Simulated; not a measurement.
Zinc-blende MgS (metastable phase), relaxed (plane waves) with several density functionals, some with dispersion terms. Each gives its own volume and its own bulk modulus:

| level | V0 (Å³/atom) | bulk modulus B0 (GPa) | ln V0 | ln B0 |
|---|---|---|---|---|
| LDA | 21.879 | 61.49 | 3.0855 | 4.1189 |
| PBEsol-D3(BJ) | 21.925 | 61.33 | 3.0876 | 4.1163 |
| PBEsol | 22.567 | 57.71 | 3.1165 | 4.0554 |
| r²SCAN | 22.689 | 59.91 | 3.1219 | 4.0928 |
| rVV10 | 22.956 | 56.75 | 3.1336 | 4.0387 |
| BLYP | 23.706 | 51.98 | 3.1657 | 3.9509 |

**Question.** Fit a straight line to ln B0 against ln V0. What does it predict for r²SCAN+rVV10, whose volume is 22.509 Å³/atom?

**Answer.** With x = ln V0 and y = ln B0: means 3.11847 and 4.06217; Σ(Δx Δy) = -0.009033, Σ(Δx²) = 0.004515, so the slope is -2.00. At x = 3.1139 the line gives y = 4.06217 + (-2.00) × (3.1139 − 3.11847) = 4.0713, or 58.63 GPa. The run with r²SCAN+rVV10 gives 61.14 GPa, +4.3 % from the line. The rows used scatter about it by up to 3.8 %, while the largest value lies 18 % above the smallest.

The program's density-functional and Hartree–Fock values are scalar-relativistic unless marked +SOC, with PAW data made under PBE.

The program is a first-principles code.
